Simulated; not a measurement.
Input file:

```yaml
crystal:
  periodic: [false, false, false]
  atoms:
    - {symbol: B, position_ang: [0.000000, 0.000000, 0.294604]}
    - {symbol: Be, position_ang: [0.000000, 0.000000, -1.518209]}
    - {symbol: H, position_ang: [0.000000, 0.000000, 1.223604]}
basis:
  gaussian: {orbitals: cc-pVDZ}
magnetization: {spin_polarized: false, initial_magnetization: 2}
correlation: {method: fic_mrcisd_q, electrons: outside_noble_gas, active_space: {window: {electrons: 4, orbitals: 4}, states: [{multiplicity: 3, irrep: T2g, weights: [1]}]}}
accuracy: high
```

```sh
$ dft run in.yaml --threads 1 --pin off --events-out ev --progress --plain --max-ram 2393MiB
```

Q: One thing in this input was set wrong on purpose, beside settings that are merely unusual. What is the gravest fault, and what does the program do?

A: Irrep not in the group. How the run ends: stopped by an error.
```
625 factors; integrals over basis functions are off by at most 3.1e-9 eV
mean field evaluation 1: about -1077.8483 eV, gradient 1.2e1 eV
mean field evaluation 2: about -1077.8676 eV, gradient 1.2e1 eV
mean field evaluation 4: about -1080.0567 eV, gradient 6.6e0 eV
mean field evaluation 8: about -1080.5814 eV, gradient 1.8e-1 eV
mean field evaluation 16: about -1080.5818 eV, gradient 2.6e-8 eV
mean field evaluation 32: about -1080.5818 eV, gradient 7.6e-6 eV
mean field -1080.58178626 eV, -39.7106482003 hartree, gradient 2.6e-8 eV, S^2 2.000000; 5 other end points of the search recorded, 0 dependent functions left out
reference -1080.58178626 eV, -39.7106482003 hartree; 6, 4 occupied and 27, 29 virtual orbitals, 625 factors
Error: the irrep T2g is not accepted for these orbitals, which take A1, B1, B2, A2, or 1 to 4
```

Cost: the run behind this (3 atoms in its input) lasted 0.27 s of wall time on one thread of Arm Neoverse V2. The host was shared, so the time is rough. The program was a development build.
